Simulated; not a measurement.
# Molecular dynamics of CH5B

Input:

```yaml
crystal:
  periodic: [false, false, false]
  atoms:
    - { symbol: B, position_ang: [0.017165, 0.015758, -0.010331] }
    - { symbol: H, position_ang: [0.001658, -0.042684, 1.206686] }
    - { symbol: C, position_ang: [1.362007, 0.081735, -0.788084] }
    - { symbol: H, position_ang: [1.612318, -1.005504, -0.915892] }
    - { symbol: H, position_ang: [1.307974, 0.491827, -1.815407] }
    - { symbol: H, position_ang: [2.218967, 0.514074, -0.235456] }
    - { symbol: H, position_ang: [-1.045489, -0.055306, -0.602316] }
basis:
  gaussian: { orbitals: cc-pVDZ }
hamiltonian:
  xc: pbe
  dispersion: d4
md:
  timestep: 0.5
  n_steps: 166
  ensemble: nve
  temperature: 300.0
  initial_velocities: maxwell_boltzmann
  seed: 905436
  masses: [{ species: H, mass: 2.014 }]
```

Launched with:

```bash
$ dft run input.yaml --threads 1 --pin off --max-ram 2048MiB --backend cpu --events-out ev --progress --plain --runs-dir out
```

It starts from a relaxed structure.

Output, in part (one step line in 3, the closing report, with atoms numbered from 0):

```
md step     0: t =     0.00 fs  T =   300.0 K  F+E_penalty+E_count = -1791.13715531 eV  E_kin = 0.193890 eV  conserved = -1790.94326531 eV  (22 SCF iters)
md step     3: t =     1.50 fs  T =   260.9 K  F+E_penalty+E_count = -1791.11165317 eV  E_kin = 0.168588 eV  conserved = -1790.94306474 eV  (26 SCF iters)
md step     6: t =     3.00 fs  T =   188.2 K  F+E_penalty+E_count = -1791.06428239 eV  E_kin = 0.121616 eV  conserved = -1790.94266619 eV  (26 SCF iters)
md step     9: t =     4.50 fs  T =   156.9 K  F+E_penalty+E_count = -1791.04409961 eV  E_kin = 0.101402 eV  conserved = -1790.94269717 eV  (27 SCF iters)
md step    12: t =     6.00 fs  T =   163.1 K  F+E_penalty+E_count = -1791.04846246 eV  E_kin = 0.105437 eV  conserved = -1790.94302574 eV  (27 SCF iters)
md step    15: t =     7.50 fs  T =   145.3 K  F+E_penalty+E_count = -1791.03698890 eV  E_kin = 0.093910 eV  conserved = -1790.94307869 eV  (27 SCF iters)
md step    18: t =     9.00 fs  T =    89.1 K  F+E_penalty+E_count = -1791.00044897 eV  E_kin = 0.057610 eV  conserved = -1790.94283913 eV  (28 SCF iters)
md step    21: t =    10.50 fs  T =    39.9 K  F+E_penalty+E_count = -1790.96838387 eV  E_kin = 0.025772 eV  conserved = -1790.94261164 eV  (20 SCF iters)
md step    24: t =    12.00 fs  T =    43.6 K  F+E_penalty+E_count = -1790.97080766 eV  E_kin = 0.028203 eV  conserved = -1790.94260492 eV  (20 SCF iters)
md step    27: t =    13.50 fs  T =   101.6 K  F+E_penalty+E_count = -1791.00847985 eV  E_kin = 0.065644 eV  conserved = -1790.94283599 eV  (27 SCF iters)
md step    30: t =    15.00 fs  T =   166.7 K  F+E_penalty+E_count = -1791.05081960 eV  E_kin = 0.107719 eV  conserved = -1790.94310079 eV  (27 SCF iters)
md step    33: t =    16.50 fs  T =   188.5 K  F+E_penalty+E_count = -1791.06489747 eV  E_kin = 0.121829 eV  conserved = -1790.94306860 eV  (27 SCF iters)
md step    36: t =    18.00 fs  T =   175.6 K  F+E_penalty+E_count = -1791.05628850 eV  E_kin = 0.113519 eV  conserved = -1790.94276913 eV  (27 SCF iters)
md step    39: t =    19.50 fs  T =   183.6 K  F+E_penalty+E_count = -1791.06136079 eV  E_kin = 0.118635 eV  conserved = -1790.94272620 eV  (27 SCF iters)
md step    42: t =    21.00 fs  T =   220.6 K  F+E_penalty+E_count = -1791.08557358 eV  E_kin = 0.142573 eV  conserved = -1790.94300011 eV  (26 SCF iters)
md step    45: t =    22.50 fs  T =   235.6 K  F+E_penalty+E_count = -1791.09538772 eV  E_kin = 0.152256 eV  conserved = -1790.94313203 eV  (26 SCF iters)
md step    48: t =    24.00 fs  T =   200.1 K  F+E_penalty+E_count = -1791.07233831 eV  E_kin = 0.129349 eV  conserved = -1790.94298899 eV  (26 SCF iters)
md step    51: t =    25.50 fs  T =   140.5 K  F+E_penalty+E_count = -1791.03360059 eV  E_kin = 0.090833 eV  conserved = -1790.94276765 eV  (26 SCF iters)
md step    54: t =    27.00 fs  T =   101.6 K  F+E_penalty+E_count = -1791.00834830 eV  E_kin = 0.065678 eV  conserved = -1790.94266981 eV  (19 SCF iters)
md step    57: t =    28.50 fs  T =   103.6 K  F+E_penalty+E_count = -1791.00972992 eV  E_kin = 0.066955 eV  conserved = -1790.94277459 eV  (27 SCF iters)
md step    60: t =    30.00 fs  T =   125.5 K  F+E_penalty+E_count = -1791.02410175 eV  E_kin = 0.081123 eV  conserved = -1790.94297870 eV  (26 SCF iters)
md step    63: t =    31.50 fs  T =   128.9 K  F+E_penalty+E_count = -1791.02634138 eV  E_kin = 0.083325 eV  conserved = -1790.94301593 eV  (26 SCF iters)
md step    66: t =    33.00 fs  T =   109.8 K  F+E_penalty+E_count = -1791.01374825 eV  E_kin = 0.070949 eV  conserved = -1790.94279897 eV  (26 SCF iters)
md step    69: t =    34.50 fs  T =   110.1 K  F+E_penalty+E_count = -1791.01381448 eV  E_kin = 0.071138 eV  conserved = -1790.94267613 eV  (26 SCF iters)
md step    72: t =    36.00 fs  T =   153.1 K  F+E_penalty+E_count = -1791.04178181 eV  E_kin = 0.098936 eV  conserved = -1790.94284617 eV  (23 SCF iters)
md step    75: t =    37.50 fs  T =   205.9 K  F+E_penalty+E_count = -1791.07611000 eV  E_kin = 0.133054 eV  conserved = -1790.94305565 eV  (26 SCF iters)
md step    78: t =    39.00 fs  T =   224.9 K  F+E_penalty+E_count = -1791.08840941 eV  E_kin = 0.145335 eV  conserved = -1790.94307418 eV  (26 SCF iters)
md step    81: t =    40.50 fs  T =   203.9 K  F+E_penalty+E_count = -1791.07466981 eV  E_kin = 0.131750 eV  conserved = -1790.94291950 eV  (26 SCF iters)
md step    84: t =    42.00 fs  T =   172.7 K  F+E_penalty+E_count = -1791.05439129 eV  E_kin = 0.111624 eV  conserved = -1790.94276691 eV  (26 SCF iters)
md step    87: t =    43.50 fs  T =   162.0 K  F+E_penalty+E_count = -1791.04745807 eV  E_kin = 0.104686 eV  conserved = -1790.94277164 eV  (27 SCF iters)
md step    90: t =    45.00 fs  T =   170.8 K  F+E_penalty+E_count = -1791.05331726 eV  E_kin = 0.110389 eV  conserved = -1790.94292824 eV  (23 SCF iters)
md step    93: t =    46.50 fs  T =   169.1 K  F+E_penalty+E_count = -1791.05231522 eV  E_kin = 0.109271 eV  conserved = -1790.94304429 eV  (27 SCF iters)
md step    96: t =    48.00 fs  T =   136.3 K  F+E_penalty+E_count = -1791.03104180 eV  E_kin = 0.088097 eV  conserved = -1790.94294455 eV  (27 SCF iters)
md step    99: t =    49.50 fs  T =    93.6 K  F+E_penalty+E_count = -1791.00323938 eV  E_kin = 0.060484 eV  conserved = -1790.94275566 eV  (28 SCF iters)
md step   102: t =    51.00 fs  T =    78.8 K  F+E_penalty+E_count = -1790.99365434 eV  E_kin = 0.050936 eV  conserved = -1790.94271850 eV  (28 SCF iters)
md step   105: t =    52.50 fs  T =    99.9 K  F+E_penalty+E_count = -1791.00740353 eV  E_kin = 0.064543 eV  conserved = -1790.94286033 eV  (28 SCF iters)
md step   108: t =    54.00 fs  T =   127.7 K  F+E_penalty+E_count = -1791.02553784 eV  E_kin = 0.082527 eV  conserved = -1790.94301131 eV  (27 SCF iters)
md step   111: t =    55.50 fs  T =   131.2 K  F+E_penalty+E_count = -1791.02780174 eV  E_kin = 0.084819 eV  conserved = -1790.94298301 eV  (28 SCF iters)
md step   114: t =    57.00 fs  T =   114.4 K  F+E_penalty+E_count = -1791.01673997 eV  E_kin = 0.073921 eV  conserved = -1790.94281866 eV  (27 SCF iters)
md step   117: t =    58.50 fs  T =   108.4 K  F+E_penalty+E_count = -1791.01280646 eV  E_kin = 0.070083 eV  conserved = -1790.94272360 eV  (28 SCF iters)
md step   120: t =    60.00 fs  T =   132.1 K  F+E_penalty+E_count = -1791.02820090 eV  E_kin = 0.085394 eV  conserved = -1790.94280740 eV  (27 SCF iters)
md step   123: t =    61.50 fs  T =   169.1 K  F+E_penalty+E_count = -1791.05228422 eV  E_kin = 0.109309 eV  conserved = -1790.94297502 eV  (27 SCF iters)
md step   126: t =    63.00 fs  T =   186.9 K  F+E_penalty+E_count = -1791.06386193 eV  E_kin = 0.120825 eV  conserved = -1790.94303742 eV  (26 SCF iters)
md step   129: t =    64.50 fs  T =   174.0 K  F+E_penalty+E_count = -1791.05539318 eV  E_kin = 0.112455 eV  conserved = -1790.94293778 eV  (26 SCF iters)
md step   132: t =    66.00 fs  T =   151.5 K  F+E_penalty+E_count = -1791.04067301 eV  E_kin = 0.097888 eV  conserved = -1790.94278528 eV  (26 SCF iters)
md step   135: t =    67.50 fs  T =   150.4 K  F+E_penalty+E_count = -1791.03993725 eV  E_kin = 0.097179 eV  conserved = -1790.94275826 eV  (27 SCF iters)
md step   138: t =    69.00 fs  T =   174.6 K  F+E_penalty+E_count = -1791.05577961 eV  E_kin = 0.112848 eV  conserved = -1790.94293116 eV  (26 SCF iters)
md step   141: t =    70.50 fs  T =   190.2 K  F+E_penalty+E_count = -1791.06598263 eV  E_kin = 0.122923 eV  conserved = -1790.94305943 eV  (26 SCF iters)
md step   144: t =    72.00 fs  T =   171.2 K  F+E_penalty+E_count = -1791.05358896 eV  E_kin = 0.110631 eV  conserved = -1790.94295795 eV  (26 SCF iters)
md step   147: t =    73.50 fs  T =   135.3 K  F+E_penalty+E_count = -1791.03024684 eV  E_kin = 0.087471 eV  conserved = -1790.94277629 eV  (26 SCF iters)
md step   150: t =    75.00 fs  T =   118.0 K  F+E_penalty+E_count = -1791.01901648 eV  E_kin = 0.076294 eV  conserved = -1790.94272254 eV  (26 SCF iters)
md step   153: t =    76.50 fs  T =   130.5 K  F+E_penalty+E_count = -1791.02719101 eV  E_kin = 0.084357 eV  conserved = -1790.94283445 eV  (27 SCF iters)
md step   156: t =    78.00 fs  T =   150.7 K  F+E_penalty+E_count = -1791.04038387 eV  E_kin = 0.097392 eV  conserved = -1790.94299193 eV  (26 SCF iters)
md step   159: t =    79.50 fs  T =   147.8 K  F+E_penalty+E_count = -1791.03855843 eV  E_kin = 0.095531 eV  conserved = -1790.94302752 eV  (26 SCF iters)
md step   162: t =    81.00 fs  T =   117.5 K  F+E_penalty+E_count = -1791.01879521 eV  E_kin = 0.075939 eV  conserved = -1790.94285596 eV  (26 SCF iters)
md step   165: t =    82.50 fs  T =    95.6 K  F+E_penalty+E_count = -1791.00446317 eV  E_kin = 0.061796 eV  conserved = -1790.94266747 eV  (20 SCF iters)
md step   166: t =    83.00 fs  T =    97.7 K  F+E_penalty+E_count = -1791.00582184 eV  E_kin = 0.063155 eV  conserved = -1790.94266666 eV  (23 SCF iters)
Total energy: -1791.00585031 eV, -65.8182510114 hartree
Atom 0 at     0.012484    -0.007498    -0.003098 Å, force     0.246663     0.693086    -0.146444 eV/Å
Atom 1 at     0.037592    -0.270093     1.192209 Å, force    -0.276267    -0.097965    -0.205124 eV/Å
Atom 2 at     1.344889     0.056465    -0.798361 Å, force    -0.330530     0.256218     0.783857 eV/Å
Atom 3 at     1.806358    -0.917105    -0.753473 Å, force     0.583723    -1.249463     0.024607 eV/Å
Atom 4 at     1.239855     0.331152    -1.830805 Å, force    -0.015819     0.390872    -1.084543 eV/Å
Atom 5 at     2.103165     0.686647    -0.303787 Å, force     0.130385     0.298419     0.183179 eV/Å
Atom 6 at    -0.964331     0.347334    -0.644064 Å, force    -0.338154    -0.291167     0.444467 eV/Å
Dipole moment:     0.165884    -0.029673    -0.067147 e Å
```

The run went to its last step. The conserved energy stayed within 0.099 meV per atom of its start (net change 0.085 meV per atom), so the integration is sound. Over the second half the temperature averaged 0.47 of the 300 K drawn at the start: a run that starts near a minimum puts about half its kinetic energy into the potential. A run of 0.083 ps of so small a system gives no equilibrium averages.

The same pairs are bonded in the first frame and the last. Pairs count as bonded within 1.25 times the sum of covalent radii (0.12 Å more for H–H).

Last frame:

```xyz
7
Properties=species:S:1:pos:R:3
B 0.013 -0.007 -0.003
H 0.038 -0.270 1.192
C 1.345 0.057 -0.798
H 1.806 -0.917 -0.753
H 1.240 0.331 -1.831
H 2.103 0.687 -0.304
H -0.964 0.347 -0.644
```

Time of the run: 80 s on 1 thread of Intel(R) Xeon(R) 6975P-C (Granite Rapids) (shared host), peak memory 0.098 GiB.
